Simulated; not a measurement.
**Volume per atom (Å³) in related cells**

A. Na (bcc, Im-3m)
B. K (bcc, Im-3m)
C. Cs (bcc, Im-3m)

Plane-wave PAW calculations with the program, its default PAW set. Each column's cells are at rest at that level. No structure search was made; lower ones may exist.

| cell | PBE | r2SCAN (own geometry) |
|---|---|---|
| A | 37.00 | 37.71 |
| B | 73.85 | 76.53 |
| C | 116.49 | 122.86 |

With PBE the value is lowest for A and highest for C. With r2SCAN (own geometry) the value is lowest for A and highest for C.
